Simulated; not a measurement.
An input:

```yaml
crystal:
  lattice:
    - [3.7008253829, 0.0, 0.0]
    - [-1.8504126915, 3.2050087966, 0.0]
    - [0.0, 0.0, 11.8887547432]
  atoms:
    - { symbol: Nd, position: [0.0, 0.0, 0.0], spin: 3.855 }
    - { symbol: Nd, position: [0.0, 0.0, 0.5], spin: 3.874 }
    - { symbol: Nd, position: [0.3333333333, 0.6666666667, 0.75], spin: 3.825 }
    - { symbol: Nd, position: [0.6666666667, 0.3333333333, 0.25], spin: 3.825 }
hamiltonian:
  xc: rpbe
  pseudopotentials:
    kind: paw
    paw:
      Nd: "pseudopotentials/Nd.paw"
basis:
  ecutwfc: 420
  fft_grid_basis: typed
kpoints:
  mp_grid: { grid: [13, 13, 4], shift: [0, 0, 0] }
magnetization:
  spin_polarized: true
scf:
  occupations: { method: fermi_dirac, width: 0.05 }
output:
  stress: true
```

and its output:

```
band count auto-derived: 59 (N_el = 56.0; filled up to band 28; 43 by the electrons, moments and atoms)
Engine: dft, aarch64-unknown-linux-gnu
Pseudopotentials: kind: paw
Pseudopotential: Nd, paw, valence charge 14, recommended cutoff 420 eV (normal) 
Functional definition: RPBE
  parameter kappa = 0.804
  parameter beta = 0.06672455060314922
  exchange = rpbe_x(kappa = kappa, mu = beta*pi^2/3)
  correlation = pbe_c(beta = beta)
Crystal: 4 atoms, lattice volume = 141.015 Å³
Basis set: ecut = 420 eV, 2787 PW (Γ)
Bands: 59, of which v1, the nominal top of the filled ones, is band 28 counted from 1 (27 counted from 0)
Symmetry: 12 space group operations
Space group: P-3m1 (ITA 164), of the structure as read, at distance tolerance 5.2e-5 Å
Magnetic group: BNS 164.85 (UNI 1315), of the structure as read, at distance tolerance 5.2e-5 Å
k-points: 77 of 676
Non-local potential: Nd, projectors of the file, l = 0: 3, l = 1: 2, l = 2: 2, l = 3: 3
PAW form: soft (Blöchl's): semilocal exchange-correlation on the pseudo side does not see the compensation charge
PAW frozen core: Nd, regenerated for the run's functional, and the local potential with it (the file was generated under x = pbe(κ = 0.804, μ = 0.2195149727645171), c = pbe(β = 0.06672455060314922))
PAW one-centre angular grid: Nd, 590 points (default); XC on 64 Gauss nodes
Initial density: superposition of atomic densities (chi_scale 0.1, normalization cell)
Starting moments: Σ|m| = 15.379 μB on 4 of 4 sites
Initial wavefunctions: pseudopotential atomic-orbital guess
Functional: x = rpbe, c = pbe(β = 0.06672455060314922)
iter 1 solved again at ethr=1.72e-4 eV; its pass at ethr=3.10e-3 eV (dr2=9.62e-2 eV) is discarded
SCF iter   1: F=—  HF=-29359.405886 eV  |F-HF|=—  |Δ(HF+E_count)|=         —  Δρ=5.19e-2 (↑5.19e-2 ↓5.14e-2)  dr2=9.77e-2  dr2_m=3.40e0  M=15.392 μB ∫|m|=15.392 μB  β_m=0.30  ethr=1.72e-4  ⟨swp⟩=1.9  Hψ=41852  notcnv=0
Mixer restart at iter 1: flushing history
spin=Collinear: Kerker preconditioning applied to the charge; magnetization (m = ρ↑ − ρ↓) channel mixes plain (no charge-response kernel on spin).
SCF iter   2: F=—  HF=-29361.093153 eV  |F-HF|=—  |Δ(HF+E_count)|=         —  Δρ=4.03e-2 (↑4.03e-2 ↓3.63e-2)  dr2=3.99e-2  dr2_m=1.85e0  M=15.589 μB ∫|m|=15.589 μB  β_m=0.30  ethr=1.72e-4  ⟨swp⟩=2.3  Hψ=17627  notcnv=0
...
SCF iter  21: F=—  HF=-29364.402452 eV  |F-HF|=—  |Δ(HF+E_count)|=   1.82e-4  Δρ=2.61e-4 (↑2.61e-4 ↓3.51e-5)  dr2=2.35e-5  dr2_m=2.31e-5  M=16.810 μB ∫|m|=16.810 μB  β_m=0.95  ethr=7.44e-8  ⟨swp⟩=3.2  Hψ=20401  notcnv=0  defer=323
SCF iter  22: F=—  HF=-29364.402659 eV  |F-HF|=—  |Δ(HF+E_count)|=   2.06e-4  Δρ=1.00e-4 (↑1.00e-4 ↓2.46e-5)  dr2=9.11e-6  dr2_m=3.62e-6  M=16.815 μB ∫|m|=16.815 μB  β_m=0.97  ethr=4.19e-8  ⟨swp⟩=2.0  Hψ=14280  notcnv=0  defer=314
SCF iter  23: F=—  HF=-29364.402693 eV  |F-HF|=—  |Δ(HF+E_count)|=   3.44e-5  Δρ=1.04e-4 (↑1.04e-4 ↓1.09e-5)  dr2=5.49e-6  dr2_m=3.35e-6  M=16.819 μB ∫|m|=16.819 μB  β_m=0.99  ethr=1.63e-8  ⟨swp⟩=2.3  Hψ=14184  notcnv=0  defer=301
SCF iter  24: F=—  HF=-29364.402719 eV  |F-HF|=—  |Δ(HF+E_count)|=   2.61e-5  Δρ=7.58e-5 (↑7.58e-5 ↓7.10e-6)  dr2=6.43e-6  dr2_m=1.88e-6  M=16.818 μB ∫|m|=16.818 μB  β_m=0.99  ethr=9.80e-9  ⟨swp⟩=2.0  Hψ=13996  notcnv=0  defer=315
SCF iter  25: F=—  HF=-29364.402731 eV  |F-HF|=—  |Δ(HF+E_count)|=   1.15e-5  Δρ=6.79e-5 (↑6.79e-5 ↓8.90e-6)  dr2=2.72e-6  dr2_m=1.52e-6  M=16.817 μB ∫|m|=16.817 μB  β_m=0.87  ethr=9.80e-9  ⟨swp⟩=2.0  Hψ=14081  notcnv=0  defer=315
SCF iter  26: F=—  HF=-29364.402742 eV  |F-HF|=—  |Δ(HF+E_count)|=   1.16e-5  Δρ=3.68e-5 (↑3.68e-5 ↓9.82e-6)  dr2=1.29e-6  dr2_m=4.79e-7  M=16.817 μB ∫|m|=16.817 μB  β_m=0.85  ethr=4.87e-9  ⟨swp⟩=2.0  Hψ=13886  notcnv=0  defer=309
SCF iter  27: F=—  HF=-29364.402745 eV  |F-HF|=—  |Δ(HF+E_count)|=   2.81e-6  Δρ=2.08e-5 (↑2.08e-5 ↓1.11e-5)  dr2=4.36e-7  dr2_m=2.14e-7  M=16.817 μB ∫|m|=16.817 μB  β_m=0.93  ethr=2.31e-9  ⟨swp⟩=2.0  Hψ=13673  notcnv=0  defer=317
SCF iter  28: F=—  HF=-29364.402748 eV  |F-HF|=—  |Δ(HF+E_count)|=   2.73e-6  Δρ=8.10e-6 (↑8.10e-6 ↓6.21e-6)  dr2=1.44e-7  dr2_m=4.35e-8  M=16.817 μB ∫|m|=16.817 μB  β_m=0.96  ethr=7.78e-10  ⟨swp⟩=2.6  Hψ=14700  notcnv=0  defer=309
SCF iter  29: F=—  HF=-29364.402748 eV  |F-HF|=—  |Δ(HF+E_count)|=   6.71e-7  Δρ=4.96e-6 (↑4.96e-6 ↓2.04e-6)  dr2=4.40e-8  dr2_m=9.39e-9  M=16.816 μB ∫|m|=16.816 μB  β_m=0.98  ethr=2.56e-10  ⟨swp⟩=2.8  Hψ=14500  notcnv=0  defer=309
SCF iter  30: F=—  HF=-29364.402749 eV  |F-HF|=—  |Δ(HF+E_count)|=   1.00e-7  Δρ=2.92e-6 (↑2.92e-6 ↓1.20e-6)  dr2=1.24e-8  dr2_m=3.53e-9  M=16.816 μB ∫|m|=16.816 μB  β_m=0.99  ethr=7.85e-11  ⟨swp⟩=2.4  Hψ=13887  notcnv=0  defer=310
SCF iter  31: F=-29364.402749 eV  HF=-29364.402749 eV  |F-HF|=1.37e-8  |Δ(HF+E_count)|=   2.97e-8  Δρ=2.77e-6 (↑2.77e-6 ↓8.40e-7)  dr2=1.80e-8  dr2_m=2.99e-9  M=16.816 μB ∫|m|=16.816 μB  ethr=2.22e-11  ⟨swp⟩=6.6  Hψ=31508  notcnv=0
SCF 2 converged in 31 iterations: F = -29364.402749 eV  dr2 = 1.80e-8
The result is that of the SCF that stage 1 started: 0.048 eV lower in free energy than the state whose close was followed first; 48 iterations were spent on what was left
Symmetry: 6 space group operations
k-points: 115 of 676
Initial density: read from a saved state, or passed on in memory by an earlier SCF of this step, an earlier step, the calling program or the single point that the run made first
Initial wavefunctions: those read from a saved state, or passed on in memory by an earlier step or the calling program
iter 1 solved again at ethr=3.21e-11 eV; its pass at ethr=1.79e-6 eV (dr2=1.80e-8 eV) is discarded
SCF iter   1: F=—  HF=-29364.402749 eV  |F-HF|=—  |Δ(HF+E_count)|=         —  Δρ=2.77e-6 (↑2.77e-6 ↓8.40e-7)  dr2=1.80e-8  dr2_m=2.99e-9  M=16.816 μB ∫|m|=16.816 μB  ethr=3.21e-11  ⟨swp⟩=1.0  Hψ=64004  notcnv=0
spin=Collinear: Kerker preconditioning applied to the charge; magnetization (m = ρ↑ − ρ↓) channel mixes plain (no charge-response kernel on spin).
SCF iter   2: F=—  HF=-29364.404639 eV  |F-HF|=—  |Δ(HF+E_count)|=   1.89e-3  Δρ=6.33e-4 (↑6.33e-4 ↓8.26e-5)  dr2=5.75e-4  dr2_m=1.35e-4  M=16.800 μB ∫|m|=16.800 μB  ethr=1.79e-6  ⟨swp⟩=6.4  Hψ=105735  notcnv=0
SCF iter   3: F=—  HF=-29364.484112 eV  |F-HF|=—  |Δ(HF+E_count)|=   7.95e-2  Δρ=1.18e-3 (↑1.18e-3 ↓5.35e-4)  dr2=4.12e-3  dr2_m=5.20e-4  M=16.491 μB ∫|m|=16.491 μB  ethr=1.79e-6  ⟨swp⟩=8.4  Hψ=103130  notcnv=0
SCF iter   4: F=—  HF=-29364.485585 eV  |F-HF|=—  |Δ(HF+E_count)|=   1.47e-3  Δρ=2.71e-4 (↑2.71e-4 ↓4.58e-5)  dr2=2.20e-4  dr2_m=2.21e-5  M=16.444 μB ∫|m|=16.444 μB  ethr=1.79e-6  ⟨swp⟩=5.9  Hψ=78180  notcnv=0
SCF iter   5: F=—  HF=-29364.485590 eV  |F-HF|=—  |Δ(HF+E_count)|=   5.07e-6  Δρ=1.12e-4 (↑1.12e-4 ↓1.53e-5)  dr2=2.16e-5  dr2_m=3.91e-6  M=16.439 μB ∫|m|=16.439 μB  ethr=5.61e-7  ⟨swp⟩=3.4  Hψ=51632  notcnv=0
```

The run was cut off at its time limit.

The f occupation was not exhaustively searched.
